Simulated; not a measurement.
Reaction: C2H5Cl (SMILES C(Cl)C) → C2H4Cl (SMILES [CH2]CCl, doublet) + H (doublet) (the C-H bond breaks)
Each species at its own B3LYP-D3(BJ)/def2-TZVP minimum.

Total energies in hartree. UHF or UKS for unpaired electrons; spin-orbit terms are left out. Correlated methods leave the cores frozen. No relativity. For partners of very few electrons the exact lower level stands in for a higher one.

```tsv
species	HF/cc-pV(T+d)Z	CCSD(T)/cc-pV(T+d)Z	HF/cc-pV(Q+d)Z	CCSD(T)/cc-pV(Q+d)Z	CCSD(T)/cc-pV(D+d)Z	CCSDT(Q)/cc-pV(D+d)Z
1: C2H5Cl (SMILES CCCl)	-538.19992	-538.81133	-538.20875	-538.85913	-538.64789	-538.64948
2: C2H4Cl (SMILES [CH2]CCl, doublet)	-537.56679	-538.13897	-537.57552	-538.18557	-537.98044	-537.98222
3: H (doublet)	-0.49981	-0.49981	-0.49995	-0.49995	-0.49928	-0.49928
```

Q: Work out the bond dissociation energy (0 K, harmonic B3LYP-D3(BJ) zero-point energies) in kcal/mol: take Hartree-Fock from cc-pV(Q+d)Z, extrapolate the CCSD(T) correlation energy as X^-3 (X = 3, 4), and add CCSDT(Q) - CCSD(T) in cc-pV(D+d)Z. The further terms named in the bracket sum to -0.01442 hartree. 1 hartree = 627.51 kcal/mol.

A: 
Species 1: correlation (64·(-0.65038) - 27·(-0.61141))/37 = -0.67882; step -0.00159; E1 = -538.20875 + (-0.67882) + (-0.00159) = -538.88916
Species 2: correlation (64·(-0.61005) - 27·(-0.57218))/37 = -0.63768; step -0.00178; E2 = -537.57552 + (-0.63768) + (-0.00178) = -538.21498
Species 3: correlation (64·(0.00000) - 27·(0.00000))/37 = 0.00000; step +0.00000; E3 = -0.49995 + (0.00000) + (+0.00000) = -0.49995
-1·E1 +1·E2 +1·E3 -0.01442 = 0.15981 hartree = 100.3 kcal/mol.
